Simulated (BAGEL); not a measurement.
# CASPT2(7,7)/6-31G(d) (density fitting with cc-pvqz-jkfit, spherical functions) run of SiH3 (silyl radical)

What is the energy change on altering one bond length of SiH3 (silyl radical) at CASPT2(7,7)/6-31G* (density fitting with cc-pvqz-jkfit, spherical functions)? 

The calculation is run with BAGEL 1.2.2.

8 further runs of the same task are left out: 8 set aside as unsound or not needed.

### Step 1. The molecule

SiH3: 4 atoms, total charge 0, spin state doublet. SMILES: `[SiH3]`. The coordinates come from a PBE0-D4/def2-TZVP relaxation.

Bond lengths: Si1–H2 1.486 Å, Si1–H3 1.486 Å, Si1–H4 1.486 Å. Angles: H2–Si1–H3 111.2°, H2–Si1–H4 111.2°, H3–Si1–H4 111.2°.

### Step 2. The energy at CASPT2(7,7)/6-31G(d) (density fitting with cc-pvqz-jkfit, spherical functions)

The input, input.json:

```json
{ "bagel" : [

{
  "title" : "molecule",
  "basis" : "6-31gs.json",
  "df_basis" : "cc-pvqz-jkfit",
  "angstrom" : true,
  "geometry" : [
    { "atom" : "Si", "xyz" : [    0.293780,   -0.026900,   -0.164030 ] },
    { "atom" : "H", "xyz" : [    0.559150,    0.665300,    1.123900 ] },
    { "atom" : "H", "xyz" : [   -0.224040,   -1.401650,    0.060130 ] },
    { "atom" : "H", "xyz" : [   -0.628890,    0.763250,   -1.019990 ] }
  ]
},
{ "title" : "hf", "charge" : 1 },
{ "title" : "casscf", "nstate" : 1, "nact" : 7, "nclosed" : 5, "nspin" : 1, "maxiter" : 200, "natocc" : true },
{ "title" : "print", "file" : "orbitals.molden", "orbitals" : true },
{ "title" : "smith", "method" : "caspt2", "ms" : true, "xms" : true, "sssr" : true, "shift" : 0.0, "ncore" : 5 }

]}
```

The basis set 6-31G* is read from a file made from the Basis Set Exchange's data (not shown).

On the command line:

```bash
$ BAGEL_NUM_THREADS=1 BAGEL input.json > input.out
```

Output:

```text
* using 1 threads per process

  ===============================================================
  ===============================================================

  *** Geometry ***

  { "atom" : "Si", "xyz" : [      0.555164,     -0.050834,     -0.309972 ] },
  { "atom" : "H", "xyz" : [      1.056640,      1.257235,      2.123863 ] },
  { "atom" : "H", "xyz" : [     -0.423374,     -2.648735,      0.113629 ] },
  { "atom" : "H", "xyz" : [     -1.188430,      1.442333,     -1.927502 ] },

  Number of auxiliary basis functions:      301

  Since a DF basis is specified, we compute 2- and 3-index integrals:
    o Being stored without compression. Storage requirement is 0.001 GB

  Number of basis functions:       24
  Number of electrons      :       17

    * METHOD: MOLECULE                             0.08

  *** RHF ***

  === Nuclear Repulsion ===
    15.6032960057

      * DIIS with orbital gradients will be used.

  === RHF iteration (6-31gs.json) ===
      0       -290.24976225          0.01922840           0.00
      1       -290.29478503          0.00390985           0.00
      2       -290.29605650          0.00064268           0.00
      3       -290.29609438          0.00007571           0.00
      4       -290.29609494          0.00000784           0.00
      5       -290.29609495          0.00000117           0.00
      6       -290.29609495          0.00000016           0.00
      7       -290.29609495          0.00000003           0.00
      8       -290.29609495          0.00000000           0.00
    * SCF iteration converged.

    * Permanent dipole moment:
           (   -0.486282,     0.044527,     0.271518) a.u.

    * METHOD: HF                                   0.09

  ---------------------------
      CASSCF calculation
  ---------------------------

    * nstate   :      1
    * nclosed  :      5
    * nact     :      7
    * nvirt    :     12
  === CASSCF iteration (6-31gs.json) ===

    * Using the second-order algorithm

      0  0      -290.60262179     2.49e-02      0.02

      1  0      -290.63511417     4.22e-03      0.06

      2  0      -290.64605229     1.11e-03      0.05

      3  0      -290.64761665     1.06e-03      0.05

      4  0      -290.64786330     5.93e-04      0.05

      5  0      -290.64790445     2.77e-04      0.05

      6  0      -290.64791136     1.21e-04      0.06

      7  0      -290.64791252     5.11e-05      0.06

      8  0      -290.64791272     2.13e-05      0.05

      9  0      -290.64791275     8.83e-06      0.08

     10  0      -290.64791276     3.64e-06      0.08

     11  0      -290.64791276     1.50e-06      0.07

     12  0      -290.64791276     6.18e-07      0.08

     13  0      -290.64791276     2.54e-07      0.07

     14  0      -290.64791276     1.05e-07      0.06

     15  0      -290.64791276     4.30e-08      0.07

     16  0      -290.64791276     1.77e-08      0.08

     17  0      -290.64791276     7.27e-09      0.07

    * Second-order optimization converged. *

     guess   0:   closed 111....              open ...1...

  === FCI iteration ===

      0  0      -290.60311516     7.13e-03      0.00
      1  0      -290.64647924     1.61e-03      0.00
      2  0      -290.64784743     3.36e-04      0.00
      3  0      -290.64790915     7.15e-05      0.00
      4  0      -290.64791253     1.89e-05      0.00
      5  0      -290.64791275     4.49e-06      0.00
      6  0      -290.64791276     9.34e-07      0.01
      7  0      -290.64791276     2.76e-07      0.00
      8  0      -290.64791276     5.29e-08      0.00
      9  0      -290.64791276     1.09e-08      0.00
     10  0      -290.64791276     2.55e-09      0.00
     11  0      -290.64791276     7.87e-10      0.00
     12  0      -290.64791276     2.27e-10      0.00
     13  0 *    -290.64791276     6.02e-11      0.00

     * ci vector, state   0, <S^2> = 0.7500
       222a...    -0.9834996292
       22.a.2.    -0.0524890173
       2.2a..2    -0.0524881133

    * METHOD: CASSCF                               1.14

    * METHOD: PRINT                                0.00

  === SMITH program ===

    * freezing 5 orbitals

    * Approximate memory requirement for SMITH calulation per MPI process:
      o Storage requirement for T-amplitude, lambda, and residual is 0.00 GB
      o Storage requirement for MO integrals is 0.00 GB
    * Calculating and saving rdm4f

    * Zeroth order energy : state  0       -3.3755010493

    * CASPT2 iteration is performed using redundant basis

      ---- iteration ----

        0    -0.03867122     0.00965370      0.03
        1    -0.03951519     0.00147515      0.02
        2    -0.03954904     0.00024271      0.02
        3    -0.03954971     0.00004145      0.03
        4    -0.03954974     0.00000694      0.03
        5    -0.03954975     0.00000103      0.03
        6    -0.03954975     0.00000027      0.03

      -------------------

    * CASPT2 energy : state  0     -290.6874625049
        reference weight              0.9800937261

    * METHOD: SMITH                                0.49

  ===============================================================
```

Wall time 2 s (1 thread of Arm Neoverse V1, shared host).

### Step 3. The distorted shape, same level

Edit input.json of step 2 so:

```diff
@@ -8,6 +8,6 @@
   "geometry" : [
-    { "atom" : "Si", "xyz" : [    0.293780,   -0.026900,   -0.164030 ] },
-    { "atom" : "H", "xyz" : [    0.559150,    0.665300,    1.123900 ] },
+    { "atom" : "Si", "xyz" : [    0.449142,    0.385566,   -0.231285 ] },
+    { "atom" : "H", "xyz" : [    0.714512,    1.077766,    1.056645 ] },
     { "atom" : "H", "xyz" : [   -0.224040,   -1.401650,    0.060130 ] },
-    { "atom" : "H", "xyz" : [   -0.628890,    0.763250,   -1.019990 ] }
+    { "atom" : "H", "xyz" : [   -0.473528,    1.175716,   -1.087245 ] }
   ]
```

The basis set 6-31G* is read from a file made from the Basis Set Exchange's data (not shown).

On the command line:

```bash
$ BAGEL_NUM_THREADS=1 BAGEL input.json > input.out
```

Output:

```text
* using 1 threads per process

  ===============================================================
  ===============================================================

  *** Geometry ***

  { "atom" : "Si", "xyz" : [      0.848755,      0.728614,     -0.437065 ] },
  { "atom" : "H", "xyz" : [      1.350232,      2.036683,      1.996770 ] },
  { "atom" : "H", "xyz" : [     -0.423374,     -2.648735,      0.113629 ] },
  { "atom" : "H", "xyz" : [     -0.894838,      2.221781,     -2.054595 ] },

  Number of auxiliary basis functions:      301

  Since a DF basis is specified, we compute 2- and 3-index integrals:
    o Being stored without compression. Storage requirement is 0.001 GB

  Number of basis functions:       24
  Number of electrons      :       17

    * METHOD: MOLECULE                             0.07

  *** RHF ***

  === Nuclear Repulsion ===
    14.3949704851

      * DIIS with orbital gradients will be used.

  === RHF iteration (6-31gs.json) ===
      0       -290.19733020          0.01964728           0.01
      1       -290.24649511          0.00394781           0.01
      2       -290.24785969          0.00090598           0.01
      3       -290.24795061          0.00014261           0.01
      4       -290.24795357          0.00005447           0.01
      5       -290.24795416          0.00001400           0.01
      6       -290.24795420          0.00000160           0.01
      7       -290.24795420          0.00000025           0.00
      8       -290.24795420          0.00000003           0.00
      9       -290.24795420          0.00000000           0.00
    * SCF iteration converged.

    * Permanent dipole moment:
           (   -0.399145,     0.029248,     0.222530) a.u.

    * METHOD: HF                                   0.13

  ---------------------------
      CASSCF calculation
  ---------------------------

    * nstate   :      1
    * nclosed  :      5
    * nact     :      7
    * nvirt    :     12
  === CASSCF iteration (6-31gs.json) ===

    * Using the second-order algorithm

      0  0      -290.57233400     2.26e-02      0.02

      1  0      -290.60572017     3.63e-03      0.05

      2  0      -290.61500775     1.11e-03      0.09

      3  0      -290.61617153     8.86e-04      0.09

      4  0      -290.61632394     4.38e-04      0.08

      5  0      -290.61634559     1.88e-04      0.06

      6  0      -290.61634876     7.61e-05      0.09

      7  0      -290.61634923     3.02e-05      0.07

      8  0      -290.61634930     1.18e-05      0.07

      9  0      -290.61634931     4.63e-06      0.11

     10  0      -290.61634931     1.81e-06      0.10

     11  0      -290.61634931     7.08e-07      0.08

     12  0      -290.61634931     2.78e-07      0.09

     13  0      -290.61634931     1.09e-07      0.07

     14  0      -290.61634931     4.31e-08      0.08

     15  0      -290.61634931     1.71e-08      0.08

     16  0      -290.61634931     6.84e-09      0.09

    * Second-order optimization converged. *

     guess   0:   closed 111....              open ...1...

  === FCI iteration ===

      0  0      -290.56060184     7.12e-03      0.00
      1  0      -290.61374037     1.96e-03      0.00
      2  0      -290.61622608     4.23e-04      0.00
      3  0      -290.61633861     1.10e-04      0.00
      4  0      -290.61634821     3.49e-05      0.00
      5  0      -290.61634920     1.12e-05      0.00
      6  0      -290.61634930     3.28e-06      0.00
      7  0      -290.61634931     1.10e-06      0.00
      8  0      -290.61634931     2.74e-07      0.00
      9  0      -290.61634931     1.12e-07      0.00
     10  0      -290.61634931     4.01e-08      0.00
     11  0      -290.61634931     1.06e-08      0.00
     12  0      -290.61634931     2.54e-09      0.00
     13  0      -290.61634931     6.67e-10      0.00
     14  0      -290.61634931     1.61e-10      0.00
     15  0 *    -290.61634931     3.70e-11      0.00

     * ci vector, state   0, <S^2> = 0.7500
       222a...     0.9725383992
       22.a2..     0.1544578559
       22.2a..    -0.0573056440
       2.2a.2.     0.0534741414
       2.2a..2     0.0520879194

    * METHOD: CASSCF                               1.34

    * METHOD: PRINT                                0.00

  === SMITH program ===

    * freezing 5 orbitals

    * Approximate memory requirement for SMITH calulation per MPI process:
      o Storage requirement for T-amplitude, lambda, and residual is 0.00 GB
      o Storage requirement for MO integrals is 0.00 GB
    * Calculating and saving rdm4f

    * Zeroth order energy : state  0       -3.2207159969

    * CASPT2 iteration is performed using redundant basis

      ---- iteration ----

        0    -0.03691907     0.00870985      0.03
        1    -0.03765746     0.00126945      0.03
        2    -0.03768437     0.00022372      0.03
        3    -0.03768496     0.00003493      0.03
        4    -0.03768499     0.00000681      0.03
        5    -0.03768499     0.00000103      0.03
        6    -0.03768499     0.00000028      0.03

      -------------------

    * CASPT2 energy : state  0     -290.6540342995
        reference weight              0.9800196969

    * METHOD: SMITH                                0.56

  ===============================================================
```

Run time: 2.3 s. Hardware: 1 thread of Arm Neoverse V1, shared host.

### Step 4. What came out

Level: CASPT2(7,7)/6-31G* (density fitting with cc-pvqz-jkfit, spherical functions), 5 core orbitals frozen.

| quantity | value |
| --- | --- |
| first shape: total energy | -290.68746 Eh |
| distorted shape: total energy | -290.65403 Eh |
| energy change with the Si1–H3 bond stretched from 1.486 to 1.932 Å | 0.910 eV |

With the Si1–H3 bond stretched from 1.486 to 1.932 Å the energy rises by 0.91 eV (21.0 kcal/mol). The first shape isn't relaxed at this level, so the change isn't measured from a minimum.
